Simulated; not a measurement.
Born–Oppenheimer molecular dynamics of C3H6FNO (12 atoms, charge 0, multiplicity 1). It starts from a relaxed structure.

Theory: UKS PBE0/STO-3G.

```
ensemble        : NVT, Nosé–Hoover chain
time step       : 0.5 fs
steps asked     : 197
set temperature : 2000 K
thermostat      : time constant 100 fs, chain length 3
seed            : 555899
```

Frames 0.5 fs apart, positions in Å.

Velocities at 35 fs (Å/ps):

```
C -3.17 -0.03 -16.84
C -3.51 -9.51 -3.66
N 5.52 8.82 4.78
F -3.70 -2.27 4.65
C 8.62 -5.71 5.45
O -1.49 3.07 1.19
H -26.56 36.32 15.21
H 55.68 -8.15 33.01
H -7.98 -18.18 12.81
H -37.21 39.86 28.35
H -5.36 1.89 -46.57
H 15.00 1.56 -36.34
```

```xyz
12
Properties=species:S:1:pos:R:3 time_fs=35 energy_less_start_eV=1.414 T=966
C -0.094 -0.672 -1.127
C -0.065 -0.181 0.353
N 1.323 0.120 0.815
F -0.603 -1.157 1.213
C -1.062 1.108 0.286
O -2.028 1.736 0.744
H 0.414 -1.691 -1.161
H -1.129 -0.500 -1.537
H 0.531 0.084 -1.704
H 1.858 -0.613 0.440
H 1.248 -0.168 1.775
H -0.596 1.559 -0.587
12
Properties=species:S:1:pos:R:3 time_fs=35.5 energy_less_start_eV=1.510 T=897
C -0.095 -0.672 -1.136
C -0.067 -0.186 0.351
N 1.325 0.125 0.818
F -0.605 -1.158 1.215
C -1.057 1.105 0.289
O -2.029 1.737 0.744
H 0.400 -1.671 -1.153
H -1.100 -0.505 -1.520
H 0.527 0.073 -1.697
H 1.842 -0.596 0.452
H 1.245 -0.167 1.755
H -0.588 1.561 -0.607
12
Properties=species:S:1:pos:R:3 time_fs=36 energy_less_start_eV=1.617 T=819
C -0.096 -0.672 -1.144
C -0.070 -0.191 0.350
N 1.328 0.131 0.820
F -0.607 -1.159 1.217
C -1.052 1.103 0.291
O -2.030 1.738 0.745
H 0.382 -1.651 -1.148
H -1.072 -0.514 -1.504
H 0.522 0.061 -1.689
H 1.835 -0.589 0.458
H 1.242 -0.168 1.745
H -0.580 1.565 -0.629
12
Properties=species:S:1:pos:R:3 time_fs=36.5 energy_less_start_eV=1.669 T=780
C -0.097 -0.671 -1.152
C -0.073 -0.196 0.349
N 1.329 0.137 0.822
F -0.609 -1.161 1.220
C -1.047 1.101 0.293
O -2.030 1.739 0.746
H 0.363 -1.631 -1.144
H -1.048 -0.525 -1.490
H 0.517 0.047 -1.681
H 1.836 -0.594 0.456
H 1.240 -0.170 1.746
H -0.571 1.570 -0.650
12
Properties=species:S:1:pos:R:3 time_fs=37 energy_less_start_eV=1.657 T=790
C -0.097 -0.670 -1.160
C -0.076 -0.201 0.348
N 1.330 0.145 0.823
F -0.610 -1.162 1.222
C -1.042 1.099 0.294
O -2.031 1.740 0.748
H 0.345 -1.615 -1.142
H -1.034 -0.537 -1.480
H 0.514 0.033 -1.674
H 1.845 -0.608 0.449
H 1.236 -0.174 1.759
H -0.564 1.575 -0.670
12
Properties=species:S:1:pos:R:3 time_fs=37.5 energy_less_start_eV=1.607 T=830
C -0.096 -0.669 -1.167
C -0.080 -0.206 0.347
N 1.330 0.152 0.824
F -0.612 -1.163 1.224
C -1.036 1.099 0.294
O -2.032 1.740 0.749
H 0.327 -1.606 -1.143
H -1.031 -0.551 -1.474
H 0.514 0.021 -1.670
H 1.861 -0.628 0.436
H 1.233 -0.179 1.781
H -0.559 1.579 -0.687
12
Properties=species:S:1:pos:R:3 time_fs=38 energy_less_start_eV=1.539 T=883
C -0.094 -0.667 -1.173
C -0.084 -0.211 0.347
N 1.330 0.161 0.825
F -0.614 -1.165 1.226
C -1.030 1.099 0.294
O -2.032 1.740 0.751
H 0.311 -1.603 -1.145
H -1.040 -0.565 -1.474
H 0.517 0.012 -1.668
H 1.879 -0.652 0.422
H 1.230 -0.184 1.808
H -0.555 1.583 -0.700
12
Properties=species:S:1:pos:R:3 time_fs=38.5 energy_less_start_eV=1.471 T=937
C -0.092 -0.665 -1.178
C -0.089 -0.216 0.346
N 1.330 0.169 0.826
F -0.616 -1.166 1.228
C -1.024 1.100 0.293
O -2.032 1.740 0.752
H 0.298 -1.610 -1.148
H -1.061 -0.580 -1.479
H 0.523 0.006 -1.670
H 1.899 -0.676 0.407
H 1.228 -0.189 1.839
H -0.553 1.587 -0.709
12
Properties=species:S:1:pos:R:3 time_fs=39 energy_less_start_eV=1.427 T=973
C -0.089 -0.662 -1.182
C -0.094 -0.221 0.347
N 1.330 0.177 0.827
F -0.617 -1.167 1.230
C -1.018 1.101 0.292
O -2.032 1.739 0.754
H 0.287 -1.625 -1.154
H -1.091 -0.595 -1.487
H 0.534 0.004 -1.677
H 1.917 -0.696 0.394
H 1.226 -0.193 1.868
H -0.554 1.588 -0.713
12
Properties=species:S:1:pos:R:3 time_fs=39.5 energy_less_start_eV=1.425 T=976
C -0.087 -0.660 -1.185
C -0.099 -0.226 0.347
N 1.330 0.184 0.827
F -0.619 -1.169 1.232
C -1.012 1.103 0.290
O -2.031 1.737 0.756
H 0.279 -1.647 -1.162
H -1.125 -0.611 -1.499
H 0.548 0.006 -1.687
H 1.932 -0.712 0.383
H 1.226 -0.195 1.893
H -0.556 1.589 -0.712
12
Properties=species:S:1:pos:R:3 time_fs=40 energy_less_start_eV=1.469 T=945
C -0.085 -0.657 -1.188
C -0.104 -0.231 0.347
N 1.330 0.191 0.828
F -0.621 -1.170 1.234
C -1.006 1.107 0.287
O -2.030 1.736 0.757
H 0.272 -1.674 -1.171
H -1.159 -0.628 -1.513
H 0.566 0.011 -1.700
H 1.944 -0.721 0.375
H 1.227 -0.194 1.914
H -0.560 1.589 -0.707
12
Properties=species:S:1:pos:R:3 time_fs=40.5 energy_less_start_eV=1.545 T=890
C -0.084 -0.655 -1.190
C -0.110 -0.235 0.348
N 1.330 0.197 0.829
F -0.622 -1.172 1.236
C -1.001 1.111 0.283
O -2.028 1.733 0.759
H 0.266 -1.703 -1.182
H -1.191 -0.644 -1.527
H 0.584 0.017 -1.716
H 1.951 -0.724 0.372
H 1.228 -0.191 1.928
H -0.565 1.587 -0.697
```

Of the whole run (98 fs, mean temperature of the second half 1196 K): The conserved energy stayed within 2.8 meV per atom of its start (net change 2.2 meV per atom), so the integration is sound. The mean temperature of the second half is 40 % below the set value. A run of 0.099 ps of so small a system gives no equilibrium averages. Limits of this set-up: minimal basis.

The run took 13 min on 1 thread of Arm Neoverse V1 (shared host).
